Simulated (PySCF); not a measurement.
Job for PySCF: R-HF/3-21G on C2H4 (SMILES C=C), a point of a bond scan (R = 1.083 Å).

```python
from pyscf import gto, scf, dft, mp
from pyscf.data.elements import chemcore

mol = gto.M(
    atom='''
    C    -0.66203009   -0.00497945   -0.01848744
    C     0.66203009    0.00497945    0.01848744
    H    -1.23918624    0.91176517   -0.00780313
    H    -1.22384631   -0.93029085   -0.06097800
    H     1.23918624   -0.91176517    0.00780313
    H     1.22384631    0.93029085    0.06097800
    ''',
    basis='3-21g',
    charge=0, spin=0, verbose=3, max_memory=1800)
mf = scf.RHF(mol)
mf.conv_tol = 1e-8
mf.max_cycle = 100
mf.kernel()
if not mf.converged:
    mf = mf.newton().run(mf.mo_coeff, mf.mo_occ)
```

It printed:

```
converged SCF energy = -77.6005891776985
```

Self-consistency was reached.

Cost: very roughly 0.06 core-seconds.
